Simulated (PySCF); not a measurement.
**HS− (hydrosulfide) at CCSD(T)/SBKJC (core potential)**

What is the energy change on altering one bond length of HS− (hydrosulfide) at CCSD(T)/SBKJC (core potential)? The job is set up through a Python script.

Program for the calculation: PySCF 2.14.0.

13 further runs of the same task are left out: 3 that didn't finish, 10 set aside as unsound or not needed.

## (1) The system as given

The species is HS− (2 atoms), meant as a singlet with charge -1. SMILES: `[SH-]`. The shape is that of a PBE0-D4/def2-TZVPD optimisation.

Bond lengths: S1–H2 1.346 Å.

## (2) A single-point energy at CCSD(T)/SBKJC (core potential)

input.py reads:

```python
from pyscf import gto, cc

molecule = gto.M(
    atom=[
    ('S', (0.574700, -0.187900, 0.295500)),
    ('H', (-0.574700, 0.187900, -0.295500)),
],
    verbose=3,
    ecp={'S': 'sbkjc'},
    charge=-1,
    basis='sbkjc',
    spin=0,
    max_memory=1860,
)

mf = molecule.RHF()
mf.conv_tol = 1e-10
mf.kernel()
if not mf.converged:
    mf = mf.newton().run(mf.mo_coeff, mf.mo_occ)

mycc = cc.CCSD(mf)
mycc.kernel()
e_t = mycc.ccsd_t()
e_tot = mycc.e_tot + e_t
print('E = %.10f Eh' % e_tot)
```

Launch:

```console
OMP_NUM_THREADS=1 python input.py
```

The program printed:

```text
converged SCF energy = -10.5041901030456
E(CCSD) = -10.55694868942916  E_corr = -0.05275858638352143
CCSD(T) correction = -0.000416302744407347
E = -10.5573649922 Eh
```

It took 0.8 s on 1 thread of Arm Neoverse V1, shared host; peak memory 0.12 GiB.

## (3) The distorted shape

input.py reads:

```python
from pyscf import gto, scf, cc

mol = gto.M(
    atom='S 1.953957 -0.638852 1.004688; H -0.574700 0.187900 -0.295500',
    verbose=3,
    basis='sbkjc',
    ecp={'S': 'sbkjc'},
    max_memory=1860,
    charge=-1,
)

hf = scf.RHF(mol)
hf.conv_tol = 1e-10
hf.kernel()
if not hf.converged:
    hf = hf.newton().run(hf.mo_coeff, hf.mo_occ)

mycc = cc.CCSD(hf)
mycc.kernel()
e_t = mycc.ccsd_t()
e_tot = mycc.e_tot + e_t
print('E(%s) = %.9f' % ('CCSD(T)', e_tot))
```

Launch:

```console
OMP_NUM_THREADS=1 python input.py
```

The program printed:

```text
converged SCF energy = -10.3351117098254
E(CCSD) = -10.45268898186061  E_corr = -0.1175772720352382
CCSD(T) correction = -0.00829282837779479
E(CCSD(T)) = -10.460981810
```

Wall time 0.77 s (1 thread of Arm Neoverse V1, shared host); peak memory 0.12 GiB.

## (4) Outcome

At CCSD(T)/SBKJC (core potential):

| quantity | value |
| --- | --- |
| first shape: total energy | -10.55736 Eh |
| first shape: HOMO energy (Hartree–Fock orbitals) | -2.07 eV |
| first shape: LUMO energy (Hartree–Fock orbitals) | 12.77 eV |
| first shape: HOMO–LUMO gap (to an unbound level, set by the basis) | 14.84 eV |
| first shape: correlation energy | -53.2 mEh |
| first shape: (T) correction | -0.42 mEh |
| first shape: T1 diagnostic | 0.006 |
| distorted shape: total energy | -10.46098 Eh |
| distorted shape: HOMO energy (Hartree–Fock orbitals) | -2.31 eV |
| distorted shape: LUMO energy (Hartree–Fock orbitals) | 4.82 eV |
| distorted shape: HOMO–LUMO gap (to an unbound level, set by the basis) | 7.12 eV |
| distorted shape: correlation energy | -125.9 mEh |
| distorted shape: (T) correction | -8.29 mEh |
| distorted shape: T1 diagnostic | 0.081 |
| energy change with the S1–H2 bond stretched from 1.346 to 2.961 Å | 2.623 eV |

**Reading.** With the S1–H2 bond stretched from 1.346 to 2.961 Å the energy rises by 2.62 eV (253 kJ/mol). The first shape isn't relaxed at this level, so the change isn't measured from a minimum. The triples (first shape) make up 0.8 % of the correlation energy. The T1 diagnostic (distorted shape) of 0.081 is above the customary mark for such species, so a single reference may not serve. The triples (distorted shape) make up 6.6 % of the correlation energy.
